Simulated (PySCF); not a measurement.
Molfile (atoms numbered from 1):
```
C4H8F
     RDKit          3D

 13 12  0  0  0  0  0  0  0  0999 V2000
   -1.6058   -0.8863    0.2737 C   0  0  0  0  0  0  0  0  0  0  0  0
   -0.4834    0.0248    0.1185 C   0  0  0  0  0  0  0  0  0  0  0  0
    0.8644   -0.4383   -0.1277 C   0  0  0  0  0  0  0  0  0  0  0  0
   -0.7192    1.4659    0.2084 C   0  0  0  0  0  0  0  0  0  0  0  0
    0.3864    2.2027    0.0326 F   0  0  0  0  0  0  0  0  0  0  0  0
   -1.3563   -1.6328    1.0525 H   0  0  0  0  0  0  0  0  0  0  0  0
   -1.6753   -1.4957   -0.6506 H   0  0  0  0  0  0  0  0  0  0  0  0
   -2.5685   -0.4044    0.4851 H   0  0  0  0  0  0  0  0  0  0  0  0
    0.9794   -1.5261   -0.1814 H   0  0  0  0  0  0  0  0  0  0  0  0
    1.5279    0.0096    0.6418 H   0  0  0  0  0  0  0  0  0  0  0  0
    1.2376    0.0624   -1.0460 H   0  0  0  0  0  0  0  0  0  0  0  0
   -1.5056    1.7285   -0.5348 H   0  0  0  0  0  0  0  0  0  0  0  0
   -1.1874    1.6655    1.1992 H   0  0  0  0  0  0  0  0  0  0  0  0
  1  2  1  0
  2  3  1  0
  2  4  1  0
  4  5  1  0
  1  6  1  0
  1  7  1  0
  1  8  1  0
  3  9  1  0
  3 10  1  0
  3 11  1  0
  4 12  1  0
  4 13  1  0
M  CHG  1   2   1
M  END
```

Geometry: PBE0-D3(BJ)/def2-SVP; GIAO shifts from PySCF 2.14, gas phase, non-relativistic, averaged over equivalent atoms.

At PBE0/pcSseg-0 (61 basis functions, 3.1 s wall time on 1 thread of an Arm Neoverse V2, shared host):
```tsv
atoms	δ (ppm)
C2	354.1
C4	107.8
C1/C3	51.9
F5	-198.7
H12/H13	6.92
H6/H7/H8/H9/H10/H11	4.61
```

Scale: ¹³C (σ = 193.52 ppm), ¹H (σ = 32.83 ppm) against TMS; ¹⁹F (σ = 178.37 ppm) against CFCl3 (reference shieldings calculated alike).

Problem. Predict the values at PBE0/IGLO-III on the same geometry.

Solution. 
```json
{"atoms": "C2", "δ at PBE0/IGLO-III": "348.2", "change": "-5.9"}
{"atoms": "C4", "δ at PBE0/IGLO-III": "100.7", "change": "-7.1"}
{"atoms": "C1/C3", "δ at PBE0/IGLO-III": "45.5", "change": "-6.4"}
{"atoms": "F5", "δ at PBE0/IGLO-III": "-200.8", "change": "-2.1"}
{"atoms": "H12/H13", "δ at PBE0/IGLO-III": "6.52", "change": "-0.40"}
{"atoms": "H6/H7/H8/H9/H10/H11", "δ at PBE0/IGLO-III": "4.09", "change": "-0.52"}
```

Shifts are taken against calculated references (same method and geometry level): ¹³C (σref 183.78), ¹H (σref 31.37) against TMS; CFCl3 for ¹⁹F (σref 174.63).

The largest change is at C4 (sp3 CH2 bonded to F). Cost: 255 basis functions, 20 s wall time on 1 thread of an Arm Neoverse V2, shared host. The order of the carbon signals is the same at both levels.

Unscaled 19F shifts against computed CFCl3 carry errors that often reach 10 to 50 ppm.
